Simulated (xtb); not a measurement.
xtb input:

```bash
xtb mol.xyz --gfn 1 --sp --chrg -1 --uhf 0
```
mol.xyz:
```
4

C      0.00050689    -0.00132078     0.55496514
F     -0.01645668     1.26857246    -0.12029224
F      1.10642385    -0.61968926    -0.12581178
F     -1.09030510    -0.64800268    -0.12387274
```

Which total energy does the run end on?

-17.72416 Eh (GFN1-xTB).
